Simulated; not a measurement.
Tetradymite Bi2Te3, treated with PBE-D3(BJ) (plane waves, PAW).

Estimate the interlayer binding energy, layer repeat distance and gap between the layers that the calculation returns.


interlayer binding energy: 27.8 meV/Å²
layer repeat distance: 10.102 Å
gap between the layers: 2.591 Å

Spin–orbit coupling is not included; it can shift volumes and moduli of such heavy elements.

Static lattice: no zero-point or thermal effects.

Cost on a shared machine: roughly 6 core-minutes.
